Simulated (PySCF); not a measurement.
Isomers of C5H7F, one GFN2-xTB conformer each. Single-point energies are computed at PBE0/pcSseg-1 (PySCF, gas phase, no added dispersion term), electronic only.

Question: Rank them by PBE0/pcSseg-1 energy, lowest first (kJ/mol).
A. `C/C=C1\C[C@H]1F`
B. `[CH:1]#[C:2][C@@H:3]([CH3:4])[CH2:5][F:6]` with C2–C3–C5–F6 172°

Answer: A (0.0), B (6.6).

As drawn, the lower has a three-membered ring and a C=C bond outside aromatic rings, which the higher lacks; the higher has a C≡C bond, which the lower lacks. Neighbours about 10 kJ/mol apart or less (C/C=C1\C[C@H]1F and C#C[C@@H](C)CF) can change places with a better method, another conformer or zero-point energy. GFN2-xTB itself gives, in the same order: 0.0, 17.2. Both levels put the same isomer lowest.

Question: Which frontier levels, dipoles and rotational constants go with these structures?

Answer: 
| SMILES | HOMO (eV, PBE0/pcSseg-1) | LUMO (eV) | dipole (D) | A, B, C (MHz) |
| --- | --- | --- | --- | --- |
| C/C=C1\C[C@H]1F | -7.46 | -0.16 | 2.06 | 9028, 1995, 1781 |
| C#C[C@@H](C)CF | -8.03 | 1.02 | 1.22 | 6791, 2209, 1773 |

Cost: of two timed runs behind this (PBE0/pcSseg-1 NMR shielding; inputs of 13 atoms), the shorter needed 11 s of wall time and the longer 20 s, on one thread of Arm Neoverse N1 or Arm Neoverse V2. The hosts were shared with other jobs.
